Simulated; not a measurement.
Born–Oppenheimer molecular dynamics of CH7BO (10 atoms, charge 0, multiplicity 1). It starts at the highest image of a converged band. Of that band: Neighbouring images differ by up to 1.4 eV, so the band resolves the path poorly. A vibrational analysis at the climbing image gives one clearly imaginary mode, 1364i cm⁻¹: a first-order saddle point.

All numbers below come from RKS PBE0-D4/6-31G* in the program.

| Item | Value |
| --- | --- |
| ensemble | NVE (velocity Verlet) |
| time step | 0.5 fs |
| steps asked | 200 |
| starting velocities drawn for | 300 K |
| seed | 8117 |

First frame:

```xyz
10
Properties=species:S:1:pos:R:3
B -0.004 0.285 0.083
H -0.008 -0.438 1.226
C 1.362 0.038 -0.676
H 1.448 -1.001 -1.015
H 1.408 0.668 -1.575
H 2.256 0.256 -0.074
H -1.058 0.043 -0.431
O -0.095 1.673 0.850
H 0.799 2.046 0.889
H -0.042 0.561 1.454
```

Q: How far do the bonds stretch over the last three quarters of this one trajectory? (Pairs bonded in most of those frames.)

A: 
```tsv
bond	mean (Å)	spread (Å)	shortest	longest
B1–H2	1.207	0.040	1.15	1.28
B1–C3	1.578	0.035	1.52	1.66
B1–H7	1.208	0.019	1.16	1.25
C3–H4	1.104	0.022	1.07	1.15
C3–H5	1.102	0.040	1.04	1.17
C3–H6	1.100	0.013	1.08	1.12
O8–H9	0.968	0.013	0.94	1.00
O8–H10	0.978	0.031	0.93	1.03
```

Mean temperature of the second half: 461 K. The conserved energy stayed within 0.3 meV per atom of its start (net change 0.11 meV per atom), so the integration is sound. The kinetic energy rose, since the run started high on the potential surface and went downhill. It ends in pieces (CH5B + H2O), so much of that is their flight and rotation, not heat. A run of 0.1 ps of so small a system gives no equilibrium averages. The orbitals stay closed-shell, which can raise the energy where a bond breaks towards radicals; this wasn't checked here.

Time of the run: 5 min on 1 thread of Arm Neoverse V2, with other jobs on the host, peak memory 0.1 GiB.
